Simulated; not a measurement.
## Si (I4₁/amd, No. 141, 2 atoms in the cell; start mp-92; high-pressure phase, here relaxed at zero pressure): properties by level of theory

| level (code) | lattice constant a (Å) | lattice parameter c (Å) |
|---|---|---|
| LDA | 4.763 | 2.612 |
| PBEsol | ? | 2.622 |
| r²SCAN-D4 | 4.775 | ? |

Task: Complete the blanks.

Result: 
- PBEsol, lattice constant a (Å): 4.785
- r²SCAN-D4, lattice parameter c (Å): 2.643

Caveats: the relaxation could not lower the start's symmetry, so the cell can be a saddle point above a distorted one (LDA, PBEsol, r²SCAN-D4). The program's density-functional and Hartree–Fock values are scalar-relativistic unless marked +SOC, with PAW data made under PBE.

Computed values are for the static lattice.

A start named mp-… is a Materials Project structure, which need not be a measured phase.
